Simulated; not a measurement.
# C3H4S: ionisation energy by level of theory

Computed with an electronic-structure code, Gaussian basis. Level: unrestricted cation, the program's frozen cores in correlated methods.

Plan: UKS PBE-D4/def2-TZVPP; UKS r2SCAN-D4/def2-TZVPP; UKS PBE0-D4/def2-TZVPP; UKS B3LYP-D4/def2-TZVPP; UKS wB97X-V/def2-TZVPP; UKS wB97M-V/def2-TZVPP; UKS B2PLYP/def2-TZVPP; UHF-CCSD(T)/def2-TZVPP; UHF-CCSD(T)/def2-QZVPP; extrapolation to the limit; then −ε(HOMO) from the neutral's earlier runs with LDA (SPW92), PBE-D4, revPBE-D4, BLYP-D4, r2SCAN-D4, B97M-V, PBE0-D4, B3LYP-D4, r2SCANh-D4, r2SCAN0-D4, HSE06-D4, BHLYP-D4, CAM-B3LYP-D4, LC-ωPBE, ωB97X-V, ωB97M-V.

## (1) Structure used throughout

The geometry comes from an earlier relaxation with PBE0-D4/def2-TZVP; it is a stationary point, not always the lowest conformer.

SMILES `C#CCS`, 8 atoms, charge 0, spin multiplicity 1.

Atoms are counted from 1 here; the program's logs count them from 0.

Bond lengths: C1–C2 1.199 Å, C1–H5 1.064 Å, C2–C3 1.446 Å, C3–S4 1.827 Å, C3–H6 1.092 Å, C3–H7 1.092 Å, S4–H8 1.343 Å. Angles: C2–C1–H5 179.7°, C1–C2–C3 179.2°, C2–C3–S4 109.4°, C2–C3–H6 109.9°, C2–C3–H7 109.9°, S4–C3–H6 109.4°, S4–C3–H7 109.4°, H6–C3–H7 108.7°, C3–S4–H8 95.6°.

## (2) Cation, UKS PBE-D4/def2-TZVPP

The input, in.yaml:

```yaml
crystal:
  periodic: [false, false, false]
  atoms:
    - {symbol: C, position_ang: [-0.859924, 1.547080, -1.104745]}
    - {symbol: C, position_ang: [-0.247185, 0.762286, -0.436202]}
    - {symbol: C, position_ang: [0.478669, -0.197418, 0.365719]}
    - {symbol: S, position_ang: [-0.393755, -1.802369, 0.327241]}
    - {symbol: H, position_ang: [-1.400028, 2.247325, -1.696825]}
    - {symbol: H, position_ang: [0.546199, 0.154539, 1.397054]}
    - {symbol: H, position_ang: [1.488928, -0.323715, -0.028632]}
    - {symbol: H, position_ang: [0.479297, -2.444926, 1.120391]}
basis:
  gaussian: {orbitals: def2-TZVPP}
total_charge: 1
magnetization: {spin_polarized: true, initial_magnetization: 1}
hamiltonian: {xc: pbe, dispersion: d4}
```

Command:

```
> dft run in.yaml --threads 2 --pin off --events-out ev --progress --plain --max-ram 32768MiB --backend cpu
```

Q: Estimate wall time and peak memory on 2 threads of AMD EPYC 7R13, shared host.

About 12 s, with a peak of 0.44 GiB.
